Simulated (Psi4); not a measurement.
Pair of molecules, SMILES C=C with SMILES C#C (the first has 6 atoms); geometry from B3LYP-D3(BJ)/def2-TZVP, rigid monomers moved along the line of their centres of mass till C2···H9 is 4.97 Å.
(charge 0, multiplicity 1):
```xyz
10

C     -0.71717    -0.18806    -0.11772
C      0.60375    -0.08715    -0.16159
H     -1.35697     0.68497    -0.16386
H     -1.21262    -1.14800    -0.03566
H      1.24347    -0.96033    -0.11735
H      1.09922     0.87263    -0.24540
C      0.13669     0.33167     5.83251
C      0.17919     0.43046     7.02517
H      0.09901     0.24421     4.77141
H      0.21706     0.51780     8.08345
```

These are SAPT0/jun-cc-pV(D+d)Z (Psi4) values and carry that method's errors.

Q: Which attractive term is largest, and how does the interaction split up?

A: electrostatics -0.20, exchange 0.00, induction -0.01, dispersion -0.06, total -0.26 kcal/mol; the largest attraction is electrostatics.
